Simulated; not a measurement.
C$_{2}$H$_{4}$ClNS, SMILES `C/N=C(/S)Cl`, relaxed with RKS PBE-D4/def2-SVP from a rough embedded geometry. The force threshold is 0.03 eV/Å; the program also tests the step.

Charge 0, multiplicity 1.

Start:

```xyz
9

C     1.042    0.738   -0.504
N     0.339   -0.206    0.372
C    -0.940   -0.455    0.201
S    -1.601   -1.620    1.187
Cl   -1.911    0.261   -1.006
H     0.958    0.477   -1.552
H     2.060    0.865   -0.223
H     0.559    1.779   -0.424
H    -0.507   -1.838    1.950
```

Question: By how much does the energy fall, and how many steps does the optimiser take? (An estimate is asked.)

Answer: Computed: 50.03 kJ/mol, in 16 steps, 2 of them rejected.

Question: Which bonds change most? (An estimate is asked.)

Answer: The calculation gave: C3–S4 from 1.663 to 1.768 Å; C3–Cl5 from 1.707 to 1.809 Å; N2–C3 from 1.314 to 1.257 Å; C1–H7 from 1.064 to 1.110 Å.

Question: Give the relaxed structure. (An estimate is asked.)

Answer: the program gave:
```xyz
9

C     1.001    0.882   -0.471
N     0.308   -0.031    0.396
C    -0.796   -0.575    0.139
S    -1.659   -1.701    1.193
Cl   -1.770   -0.341   -1.367
H     0.499    1.027   -1.454
H     2.035    0.517   -0.642
H     1.094    1.868    0.032
H    -0.711   -1.646    2.174
```
